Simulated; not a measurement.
Gas-phase electronic energies from the program, PBE0-D4/def2-TZVP geometries. CBS: MP2 limit from def2 TZ/QZ plus the TZ coupled-cluster correction, frozen cores. Functionals use def2-TZVPP. B3LYP here is the variant with VWN-RPA as its local correlation; programs differ in this. Each species was taken in one conformer, which may not be the lowest.

Reaction (isomerisation): `C#CC(C)C` → `C#CCCC`

`C#CC(C)C`:

```xyz
13

C     1.431    1.577    1.329
C     0.884    0.855    0.540
C     0.203   -0.026   -0.400
C     0.175   -1.462    0.122
C    -1.204    0.486   -0.705
H     1.918    2.218    2.025
H     0.780   -0.014   -1.333
H    -0.300   -2.120   -0.610
H    -0.393   -1.518    1.054
H     1.183   -1.831    0.318
H    -1.177    1.504   -1.098
H    -1.813    0.489    0.201
H    -1.688   -0.159   -1.443
```

`C#CCCC`:

```xyz
13

C     0.192    3.009   -0.162
C    -0.145    1.879    0.068
C    -0.527    0.503    0.330
C     0.441   -0.515   -0.275
C     0.017   -1.943    0.014
H     0.486    4.011   -0.363
H    -1.535    0.330   -0.064
H    -0.592    0.349    1.413
H     1.443   -0.328    0.122
H     0.501   -0.347   -1.354
H     0.717   -2.659   -0.423
H    -0.024   -2.134    1.090
H    -0.974   -2.154   -0.397
```

| level | ΔE (kJ/mol) |
| --- | --- |
| LDA (SPW92) | 2.0 |
| B3LYP-D4 | 2.3 |
| B3LYP | -0.2 |
| r2SCANh | 1.9 |

Question: What does CCSD(T)/CBS give? (An estimate is asked.)

Answer: Computed: +3.7 kJ/mol. The listed levels differ from it by -1.7, -1.4, -3.9, -1.8 kJ/mol.

Question: What do rigid-rotor, harmonic-oscillator terms from PBE0-D4/def2-TZVP frequencies (298.15 K, 1 bar) make of the CCSD(T)/CBS value? (Best estimate.)

Answer: Computed: ΔZPE = +0.8 kJ/mol, ΔH = +4.5 kJ/mol, ΔS = 3 J/(mol·K), ΔG = +3.7 kJ/mol.

Largest T1 diagnostic among the species: 0.010.

In def2-TZVPP, CCSD(T) changes the Hartree–Fock value by +4.2 kJ/mol (the triples alone add +0.9 kJ/mol) and MP2 changes it by +6.0 kJ/mol. Leaving LDA and LC-ωPBE aside and taking each functional with its dispersion term where it has one, the values, not all of them listed here, spread over 1.6 kJ/mol, from HSE06-D4 to revPBE-D4.

CCSD(T)/CBS has its own doubt, a few kJ/mol and more with outer-core shells, so smaller differences from it don't rank the levels.

Wall times of runs on species here (13 atoms): revPBE-D4/def2-TZVPP single point (2 runs), 2.1 to 2.2 s each; LC-wPBE/def2-TZVPP single point (2 runs), 2.5 s each; PBE0-D4/def2-TZVPP single point (2 runs), 2.7 to 2.8 s each; B3LYP-D4/def2-TZVPP single point (2 runs), 4.6 s each; PBE0-D4/def2-TZVP vibrational analysis (2 runs), 2.6 to 2.7 min each; CCSD(T)/def2-TZVPP single point (2 runs), 2.9 to 3 min each. They ran on 4 threads of Arm Neoverse V1. The hosts were shared with other jobs. The program was a development build.
